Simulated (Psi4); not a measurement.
# SiH4O2 (SMILES O[SiH2]O): r2SCAN/def2-SVPD

What is the vertical ionisation energy of SiH4O2 at r2SCAN/def2-SVPD? Input form: a Python script.

Program for the calculation: Psi4 1.11.

1 further run of the same task is left out (set aside as unsound or not needed).

**1. Starting point**

SiH4O2 has 7 atoms, charge 0, and is taken as a singlet. As SMILES, `O[SiH2]O`. The coordinates come from a PBE0-D4/def2-TZVP relaxation. This is one conformer, not always the lowest.

Bond lengths: O1–Si2 1.642 Å, Si2–O3 1.642 Å, O1–H4 0.958 Å, Si2–H5 1.481 Å, Si2–H6 1.481 Å, O3–H7 0.958 Å. Angles: O1–Si2–O3 113.5°, O1–Si2–H5 111.5°, O1–Si2–H6 103.9°, O3–Si2–H5 103.9°, O3–Si2–H6 111.5°, Si2–O1–H4 117.7°, Si2–O3–H7 117.7°, H5–Si2–H6 112.9°.

**2. Energy and forces at r2SCAN/def2-SVPD**

h4o2si.py reads:

```python
import psi4

psi4.set_memory('2200 MB')
psi4.set_num_threads(1)
psi4.set_output_file('output.dat', False)

m = psi4.geometry("""
0 1
O     -1.385150    -0.243860    -0.354380
Si     0.051410     0.422210     0.079240
O      1.274030    -0.668570     0.183160
H     -1.456660    -0.615580    -1.234790
H      0.526670     1.393040    -0.933360
H     -0.229300     1.048860     1.391580
H      1.219010    -1.336090     0.868560
symmetry c1
no_reorient
no_com
""")

options = {'basis': 'def2-SVPD', 'puream': True, 'e_convergence': 1e-09, 'd_convergence': 1e-08, 'scf_type': 'pk', 'dft_radial_points': 99, 'dft_spherical_points': 590}
psi4.set_options(options)

e_tot = psi4.gradient('r2scan')
print('gradient / Eh bohr^-1')
print(e_tot.np.round(6))
```

Command:

```console
$ python h4o2si.py
```

output.dat:

```text
[...]
  Running in c1 symmetry.
[...]
  Nuclear repulsion =  120.473951977127712
[...]
  Multiplicity = 1
[...]
  Nalpha       = 17
  Nbeta        = 17
[...]
    Number of basis functions: 102
[...]
   @RKS iter   1:  -441.78880649369461   -9.98354e-02   9.33697e-03 ADIIS/DIIS
[...]
   @RKS iter  11:  -442.13245063498147   -1.01181e-11   1.90825e-09 DIIS
[...]
    Orbital Energies [Eh]
    ---------------------
    Doubly Occupied:
       1A    -65.866398     2A    -18.976527     3A    -18.976525
       4A     -5.246508     5A     -3.593274     6A     -3.591635
       7A     -3.589983     8A     -0.975095     9A     -0.956368
      10A     -0.549241    11A     -0.500953    12A     -0.399749
      13A     -0.370510    14A     -0.363857    15A     -0.307848
      16A     -0.299771    17A     -0.286849
[...]
  @RKS Final Energy:  -442.13245063498147
   => Energetics <=
    Nuclear Repulsion Energy =            120.4739519771277116
    One-Electron Energy =                -850.1251116702130730
    Two-Electron Energy =                 327.0703386930069314
    DFT Exchange-Correlation Energy =     -39.5516296349030867
    Empirical Dispersion Energy =           0.0000000000000000
    VV10 Nonlocal Energy =                  0.0000000000000000
    Total Energy =                       -442.1324506349814669
[...]
 Multipole Moments:
 ------------------------------------------------------------------------------------
     Multipole            Electronic (a.u.)      Nuclear  (a.u.)        Total (a.u.)
 ------------------------------------------------------------------------------------
 L = 1.  Multiply by 2.5417464519 to convert [e a0] to [Debye]
 Dipole X            :          0.1616237           -0.2069250           -0.0453013
 Dipole Y            :          1.3254841           -1.6974843           -0.3720001
 Dipole Z            :          0.2484804           -0.3182488           -0.0697683
 Magnitude           :                                                    0.3811875
[...]
  -Total Gradient:
     Atom            X                  Y                   Z
    ------   -----------------  -----------------  -----------------
       1        0.014752859010     0.005532357337     0.001641200785
       2       -0.002264423065    -0.018560916920    -0.003478039747
       3       -0.012978376131     0.009000842811     0.001096448503
       4        0.001684491527     0.002207772181     0.004092023315
       5       -0.000652423670    -0.001174124968     0.001439068636
       6        0.000425004933    -0.000698209339    -0.001792711868
       7       -0.000946455614     0.003861838786    -0.002966183042
[...]
```

On the terminal:

```text
gradient / Eh bohr^-1
[[ 0.014753  0.005532  0.001641]
 [-0.002264 -0.018561 -0.003478]
 [-0.012978  0.009001  0.001096]
 [ 0.001684  0.002208  0.004092]
 [-0.000652 -0.001174  0.001439]
 [ 0.000425 -0.000698 -0.001793]
 [-0.000946  0.003862 -0.002966]]
```

Wall time 53 s (1 thread of AMD EPYC 7B13 (Zen 3), shared host); peak memory 1.1 GiB.

**3. The doublet cation: the energy at U-r2SCAN/def2-SVPD**

job.py reads:

```python
import psi4

psi4.set_memory(2200000000)
psi4.set_num_threads(1)
psi4.core.set_output_file('run.log', False)

m = psi4.geometry("""
1 2
O
Si 1 1.641761
O 2 1.641767 1 113.50252
H 1 0.958338 2 117.72956 3 -66.04755
H 2 1.481129 1 111.47697 4 50.83142
H 2 1.481123 5 112.90797 3 120.91961
H 3 0.958323 2 117.72959 6 50.83039
symmetry c1
no_reorient
no_com
""")

psi4.set_options({
    'reference': 'uks',
    'puream': True,
    'e_convergence': 1e-09,
    'd_convergence': 1e-08,
    'scf_type': 'pk',
    'dft_radial_points': 99,
    'dft_spherical_points': 590,
    'maxiter': 100,
})

result, w = psi4.energy("r2scan/def2-SVPD", return_wfn=True)
print(f'total energy {result:.8f} hartree = {result * 27.211386:.5f} eV')
```

Command:

```console
$ python job.py
```

run.log:

```text
[...]
  Running in c1 symmetry.
[...]
  Nuclear repulsion =  120.473967177333449
[...]
  Multiplicity = 2
[...]
  Nalpha       = 17
  Nbeta        = 16
[...]
    Number of basis functions: 102
[...]
   @UKS iter   1:  -441.38824246671254    3.00729e-01   9.03065e-03 ADIIS/DIIS
[...]
   @UKS iter  17:  -441.72536914109236   -3.12639e-12   1.96255e-09 DIIS
[...]
   @S^2 Observed:                7.582733754E-01
[...]
    Orbital Energies [Eh]
    ---------------------
    Alpha Occupied:
       1A    -66.142933     2A    -19.258276     3A    -19.258268
       4A     -5.523675     5A     -3.870531     6A     -3.868104
       7A     -3.867872     8A     -1.248045     9A     -1.229324
      10A     -0.816609    11A     -0.764866    12A     -0.680264
      13A     -0.646420    14A     -0.624889    15A     -0.590490
      16A     -0.578308    17A     -0.567845
    Alpha Virtual:
      18A     -0.216344    19A     -0.203143    20A     -0.160748
      21A     -0.140367    22A     -0.123641    23A     -0.115845
      24A     -0.064011    25A     -0.040919    26A     -0.040162
[...]
  @UKS Final Energy:  -441.72536914109236
   => Energetics <=
    Nuclear Repulsion Energy =            120.4739671773334493
    One-Electron Energy =                -840.9346926106309184
    Two-Electron Energy =                 317.9290873155565578
    DFT Exchange-Correlation Energy =     -39.1937310233514182
    Empirical Dispersion Energy =           0.0000000000000000
    VV10 Nonlocal Energy =                  0.0000000000000000
    Total Energy =                       -441.7253691410923579
[...]
 Multipole Moments:
 ------------------------------------------------------------------------------------
     Multipole            Electronic (a.u.)      Nuclear  (a.u.)        Total (a.u.)
 ------------------------------------------------------------------------------------
 L = 1.  Multiply by 2.5417464519 to convert [e a0] to [Debye]
 Dipole X            :         -0.0000302            0.0000356            0.0000054
 Dipole Y            :         -0.3862297            0.5138097            0.1275799
 Dipole Z            :         -0.2532733            0.3368844            0.0836112
 Magnitude           :                                                    0.1525368
[...]
```

The script printed:

```text
total energy -441.72536914 hartree = -12019.95953 eV
```

Wall time 1.8 min (1 thread of AMD EPYC 7B13 (Zen 3), shared host); peak memory 1.1 GiB.

**4. What came out**

Level: r2SCAN/def2-SVPD.

| quantity | value |
| --- | --- |
| singlet SiH4O2: total energy | -442.13245 Eh |
| singlet SiH4O2: dipole moment | 0.97 D |
| singlet SiH4O2: HOMO energy | -7.81 eV |
| singlet SiH4O2: LUMO energy | -0.04 eV |
| singlet SiH4O2: HOMO–LUMO gap | 7.76 eV |
| singlet SiH4O2: largest force on an atom | 0.978 eV/Å |
| doublet cation: total energy | -441.72537 Eh |
| doublet cation: HOMO energy (highest over α and β) | -14.96 eV |
| doublet cation: LUMO energy (lowest over α and β) | -14.36 eV |
| doublet cation: ⟨S²⟩ | 0.758 |
| vertical ionisation energy (to the doublet cation) | 11.077 eV |

The vertical ionisation energy comes to 11.08 eV (1069 kJ/mol). The largest force (singlet SiH4O2) is 0.98 eV/Å: the shape isn't a stationary point for this species at this level. −ε(HOMO) before ionisation, 7.81 eV, is 3.27 eV below this ionisation energy.
